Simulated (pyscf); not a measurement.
`[Cl][HfH]([Cl])[Cl]` + `[OH][SiH3]` → `[SiH3][O][Hf]([Cl])([Cl])[Cl]` + `[H][H]`, a four-centre exchange (singlet surface; H–Hf, H–O broken, Hf–O, H–H formed). Structures and frequencies: ωB97X-D3(BJ)/def2-SVP in PySCF. Energies in kJ/mol from the separated reactants.

AM1 to PM7: differences of heats of formation from MOPAC, which are fitted to 298 K values and so differ in kind from electronic energies by zero-point and thermal terms. 

### Question
Quick PM7 single points give ΔE‡ = -80.5 kJ/mol and ΔE = -453.0 kJ/mol. What does ωB97M-D3(BJ)/def2-TZVP give, and how far is the quick result from it?

### Answer
ωB97M-D3(BJ)/def2-TZVP gives ΔE‡ = -36.2 kJ/mol and ΔE = -189.6 kJ/mol. PM7 lies 44.3 kJ/mol under it in the barrier and 263.4 kJ/mol under it in the reaction energy, so on this step it does not hold to within 12.6 kJ/mol. ωB97M-D3(BJ)/def2-TZVP has limits of its own. On the reactant side the descent ends in an adduct with a Hf–O contact, 91.8 kJ/mol under the separated species and 37.4 kJ/mol under the saddle at ωB97X-D3(BJ)/def2-TZVP. At ωB97M-D3(BJ) the saddle lies under the separated reactants, which points to a path from their complex (located at ωB97X-D3(BJ) alone). What is counted as formed (Hf–O) is already present as a longer contact in the reactant adduct; forming that adduct is a step of its own. At the saddle there is also a short H–Hf contact that neither side keeps. At ωB97X-D3(BJ)/def2-TZVP the barrier from the zero used here is -54.4 kJ/mol. This is the saddle that the search found; another between the same sides may lie lower. In the def2 sets elements past Kr carry core potentials, without spin-orbit coupling.
